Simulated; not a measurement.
Input for the program: R-RI-MP2/aug-cc-pV(T+d)Z on CH3Cl (SMILES CCl) with ghost functions, monomers drawn apart or pushed together. Files ending in .json are basis or fitting sets from the Basis Set Exchange.

Input:
```yaml
crystal:
  periodic: [false, false, false]
  atoms:
    - {symbol: C, position_ang: [-1.01172509, -0.21231265, 3.63963891]}
    - {symbol: Cl, position_ang: [0.76290204, -0.14643574, 3.38086579]}
    - {symbol: H, position_ang: [-1.19995018, -0.20120289, 4.70881777]}
    - {symbol: H, position_ang: [-1.45688327, 0.65473850, 3.16140701]}
    - {symbol: H, position_ang: [-1.38624747, -1.12785047, 3.19241415]}
basis:
  gaussian:
    orbitals: aug-cc-pV_T+d_Z.json
    fitting: {mean_field: def2-universal-JKFIT, correlation: aug-cc-pVTZ-RIFIT.json}
    ghost_atoms:
      - {symbol: Si, position_ang: [-0.04433032, -0.18276299, 0.20917285]}
      - {symbol: H, position_ang: [1.43163126, -0.12884760, 0.25234098]}
      - {symbol: H, position_ang: [-0.49516683, -0.20174525, -1.20284866]}
      - {symbol: H, position_ang: [-0.61763443, 1.00632505, 0.87815218]}
      - {symbol: H, position_ang: [-0.52962084, -1.40791711, 0.88265490]}
magnetization: {spin_polarized: false}
correlation: {method: mp2, electrons: outside_noble_gas}
scf: {lower_state_search: off}
```

Program output:

```
WARN dft: RAYON_NUM_THREADS=1 ignored (pool sized by the plan → 1); use --threads N
Functional definition: HF
these checks for a lower state are left out or cut short: stability, starts, cluster_reference, orbital_swaps, neighbouring_geometries, increment
integrals: 0.37 GiB planned
457 factors; integrals over basis functions are off by at most 1.4e0 eV
mean field: 0.59 GiB planned
mean field evaluation 1: about -13581.8357 eV, gradient 1.6e1 eV
mean field evaluation 2: about -13582.4846 eV, gradient 4.5e0 eV
mean field evaluation 4: about -13582.5563 eV, gradient 4.4e-1 eV
mean field -13582.55673731 eV, -499.1497535084 hartree, gradient 2.3e-6 eV, S^2 0.000000; 0 other end points of the search recorded, 0 dependent functions left out
6 core orbitals not correlated
722 factors; their error is unknown
reference -13582.55673731 eV, -499.1497535084 hartree; 7, 7 occupied and 304, 304 virtual orbitals, 722 factors
second order -10.37727736 eV of doubles, -0.00000000 eV of singles
Total energy: -13592.93401467 eV, -499.5311114175 hartree
Checks for a lower state left out: stability, starts, cluster_reference, orbital_swaps, neighbouring_geometries, increment
```

The calculation finished and met its thresholds.

Cost: about 2.4 core-seconds (a rough figure).
